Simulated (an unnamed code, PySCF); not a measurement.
Gas-phase reaction (SMILES): O=CO -> [OH] (HO) + [CH]=O; the C-O bond at the site shown breaks (other sites are not compared here).

Geometries: B3LYP-D3(BJ)/def2-TZVP minima from the unnamed code, one conformer each, not searched for the lowest. Correlated levels leave the core frozen unless marked. UHF or UKS for open shells. No spin-orbit coupling. No relativistic terms. Basis-set limits of correlation are two-point, X^-3; Hartree-Fock from the larger set. Thermal terms are rigid-rotor harmonic-oscillator values from B3LYP-D3(BJ) frequencies (PySCF) at 298.15 K and 1 atm. 1 Eh = 627.5095 kcal/mol.

```json
[
 {"species": "O=CO", "E, CCSD(T)/CBS(cc-pVTZ,cc-pVQZ) (unnamed code) (Eh)": "-189.59439", "E, B3LYP-D3(BJ)/def2-TZVPD (unnamed code + dftd3) (Eh)": "-189.85347", "H - E (Eh)": "0.03775"},
 {"species": "[OH] (HO)", "E, CCSD(T)/CBS(cc-pVTZ,cc-pVQZ) (unnamed code) (Eh)": "-75.67420", "E, B3LYP-D3(BJ)/def2-TZVPD (unnamed code + dftd3) (Eh)": "-75.77058", "H - E (Eh)": "0.01169"},
 {"species": "[CH]=O", "E, CCSD(T)/CBS(cc-pVTZ,cc-pVQZ) (unnamed code) (Eh)": "-113.73597", "E, B3LYP-D3(BJ)/def2-TZVPD (unnamed code + dftd3) (Eh)": "-113.90605", "H - E (Eh)": "0.01675"}
]
```

Q: Work out ΔE and ΔH at 298.15 K at the first level, then ΔH at the second.

A: 
1. ΔE = [(-75.67420) + (-113.73597)] - [(-189.59439)] = 0.18422 Eh = 115.6 kcal/mol at CCSD(T)/CBS(cc-pVTZ,cc-pVQZ).
2. The terms H - E add up to -0.00931 Eh, so ΔH = (0.18422 + (-0.00931))×627.5095 = 109.8 kcal/mol.
3. At B3LYP-D3(BJ)/def2-TZVPD the same steps give ΔE = 111.0 and ΔH = 105.1 kcal/mol, a shift of -4.7 from the first level.
4. Tabulated enthalpies of formation (O=CO -90.5 kcal/mol, G2/97 table; [OH] (HO) 9.4 kcal/mol, G2/97 table; [CH]=O 10.0 kcal/mol, G2/97 table) give ΔH = 109.9, so the errors are -0.1 and -4.8 kcal/mol; the tables hold anharmonic motion, scalar relativity, spin-orbit effects, and any other conformers, which both levels lack, and core correlation, which the frozen-core level lacks. G2/97 and CRC values are older and not checked against later work.
